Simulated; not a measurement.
Se (R-3, No. 148), treated with PBE-D4 (PAW).

Settings: plane-wave cutoff 500 eV, scalar-relativistic PAW data made under PBE.

Computed at the level's own relaxed cell.

Q: Estimate the volume per atom, equilibrium lattice constant a and c axis length that the calculation returns.

A: 
- volume per atom: 24.99 Å³/atom
- equilibrium lattice constant a: 10.865 Å
- c axis length: 4.400 Å

Note: the volume lies 9 % below that of the published cell.

Static lattice: no zero-point or thermal effects.

Cost on a shared machine: roughly 4 core-minutes.
